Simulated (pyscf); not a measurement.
A first-order saddle from PySCF, ωB97X-D3(BJ)/def2-SVP:

```
O
Si 1 1.6379
O 2 1.6721 1 113.89
H 3 0.9620 2 116.23 1 72.48
H 1 1.3757 2 145.21 3 -50.06
O 5 1.1267 1 121.00 2 129.52
H 6 0.9691 5 106.29 1 98.42
H 6 1.1258 7 106.18 5 68.99
H 2 1.4873 1 110.48 5 -167.06
H 2 1.4971 9 110.64 3 -116.93
```

Surface: singlet, charge 0. Lowest wavenumbers (cm⁻¹): 1856i, 38, 78, 200, 221.

Question: Name the species on either side of this saddle.

Answer: HO–SiH₂–OH (SMILES O[SiH2]O) + H₂O (SMILES O) ⇌ HO–SiH₂–OH (SMILES O[SiH2]O) + H₂O (SMILES O), a four-centre exchange read from left to right: H–O, H–O broken and H–O, H–O formed. At CCSD(T)/def2-TZVPP + ΔMP2(QZVPP) it lies +1.75 eV from the left side and +1.75 eV from the right (each side as separated species at their lowest minima found). On the reactant side the descent ends in a complex (not fully relaxed), 0.30 eV under the separated species and 1.96 eV under the saddle at ωB97X-D3(BJ)/def2-TZVP. On the product side the descent ends in a complex (not fully relaxed), 0.27 eV under the separated species and 1.94 eV under the saddle at ωB97X-D3(BJ)/def2-TZVP. The same reactants have a lower exit, to HO–SiH(OH)–OH + H₂ (barrier +1.23 eV at ωB97M-D3(BJ)/def2-TZVP, against +1.62 eV here). This is the saddle that the search found; another between the same sides may lie lower. The CCSD(T) − MP2 part came from the unnamed code, without density fitting, on the same reference.
